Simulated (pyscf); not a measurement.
Optimised with ωB97X-D3(BJ)/def2-SVP in PySCF. MP2 and CC: frozen core, UHF for open shells. ΔMP2 is the change of the MP2 total energy from the triple- to the quadruple-zeta basis.

Question: For HB=O (SMILES B=O) + H₂C=CH₂ (SMILES C=C) -> H₃C–CH₂–B=O (SMILES CCB=O), an addition across a multiple bond or ene-type step (singlet surface; B–H broken, B–C, C–H formed), PBE/def2-TZVP gives ΔE‡ = 159.1 kJ/mol and ΔE = -164.5 kJ/mol (zero: the separated reactants). In which direction and how far do M06-2X/def2-TZVP, ωB97M-D3(BJ)/def2-TZVP, CCSD(T)/def2-TZVPP + ΔMP2(QZVPP) move these?

Answer: M06-2X: ΔE‡ = 186.7 kJ/mol, ΔE = -162.9 kJ/mol; ωB97M-D3(BJ): ΔE‡ = 193.8 kJ/mol, ΔE = -163.1 kJ/mol; CCSD(T): ΔE‡ = 207.5 kJ/mol, ΔE = -155.3 kJ/mol. PBE's barrier lies under all of them, by 27.5 to 48.3 kJ/mol. Its reaction energy lies under all of them, by 1.4 to 9.2 kJ/mol. Low barriers are usual for a GGA, whose delocalisation error favours stretched bonds. On the product side the descent stops 350.0 kJ/mol under the saddle and 10.6 kJ/mol over the product's minimum at ωB97X-D3(BJ). This end is no second conformer, as an ethyl group on a linear C–B=O unit has only one staggered form; turning the methyl group about C–C leads on to the minimum, which is used for ΔE. At the saddle there is also a short B–C contact that neither side keeps. At ωB97X-D3(BJ) the barrier from the zero used here is 187.2 kJ/mol. One saddle was located; it need not be the lowest between these sides. The CCSD(T) − MP2 part came from the unnamed code, without density fitting, on the same reference.
